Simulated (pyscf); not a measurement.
Single points on ωB97X-D3(BJ)/def2-SVP structures (PySCF, gas phase).

Problem. Estimate by transition-state theory the rate constant of F–C•(O–Si(F)(F)–F)–Si(F)(F)–F (SMILES F[C](O[Si](F)(F)F)[Si](F)(F)F) + HF (SMILES F) → F–C(F)(O–Si(F)(F)–F)–Si(F)(F)–F (SMILES FC(F)(O[Si](F)(F)F)[Si](F)(F)F) + H• (SMILES [H]) (doublet surface; F–H broken, C–F formed) at 900 K, with ωB97M-D3(BJ)/def2-TZVP energies (ideal gas, 1 atm, RRHO with modes under 100 cm⁻¹ raised to 100, one conformer, R ln 2 for chiral ones without a mode under 150 cm⁻¹; no tunnelling).

Solution. The electronic barrier is 55.5 kcal/mol and the thermal terms add +27.5, so ΔG‡ = 83.0 kcal/mol. With k_BT/h = 1.88e+13 s⁻¹ and RT = 1.788 kcal/mol, and a volume of 1.23e-19 cm³ per molecule at 1 atm, k = 1.6e-26 cm³ molecule⁻¹ s⁻¹. Wigner's tunnelling factor for 1941i cm⁻¹ would be 1.40, likely too low at so high a frequency. A shift of 1 kcal/mol in the barrier changes k by a factor 1.7. On the reactant side the descent ends in a complex, 4.2 kcal/mol under the separated species and 61.9 kcal/mol under the saddle at ωB97X-D3(BJ)/def2-TZVP. At ωB97X-D3(BJ) the barrier from the zero used here is 57.6 kcal/mol. This is the saddle that the search found; another between the same sides may lie lower. The angle at the transferred F is 173°.
